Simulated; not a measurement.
The input, for the program:

```yaml
crystal:
  periodic: [false, false, false]
  atoms:
    - {symbol: Al, position_ang: [0.000000, 0.000000, 0.000000]}
    - {symbol: C, position_ang: [0.000000, 0.000000, 1.966767]}
basis:
  gaussian: {orbitals: cc-pVDZ}
magnetization: {spin_polarized: false, initial_magnetization: 3}
correlation: {method: sc_nevpt2, electrons: valence, active_space: {window: {electrons: 3, orbitals: 4}}}
scf: {lower_state_search: off}
```

```sh
$ dft run in.yaml --threads 1 --pin off --events-out ev --progress --plain --max-ram 2393MiB
```

Output:

```
these checks for a lower state are left out or cut short: stability, starts, cluster_reference, orbital_swaps, neighbouring_geometries, increment
315 factors; integrals over basis functions are off by at most 5.9e-4 eV
mean field evaluation 1: about -7608.3845 eV, gradient 7.8e0 eV
mean field evaluation 2: about -7608.3865 eV, gradient 7.8e0 eV
mean field evaluation 4: about -7609.3221 eV, gradient 2.8e0 eV
mean field evaluation 8: about -7609.6220 eV, gradient 2.8e-1 eV
mean field -7609.62342614 eV, -279.6485029225 hartree, gradient 2.6e-6 eV, S^2 3.750000; 0 other end points of the search recorded, 0 dependent functions left out
reference -7609.62342614 eV, -279.6485029225 hartree; 11, 8 occupied and 21, 24 virtual orbitals, 315 factors
state -7609.62342614 eV, -279.6485029225 hartree
state -7609.62342614 eV, -279.6485029225 hartree; corrected -7612.46462922 eV, -279.7529152101 hartree
WARN: 1 active orbitals are nearly empty or full. The corrections depend on them more than the energy does, and are more stable in an active space without them
Total energy: -7612.46462922 eV, -279.7529152101 hartree
Checks for a lower state left out: stability, starts, cluster_reference, orbital_swaps, neighbouring_geometries, increment
```

Ran on 1 thread of Arm Neoverse V2, shared host: 0.24 s wall, 0.06 GiB peak host memory.
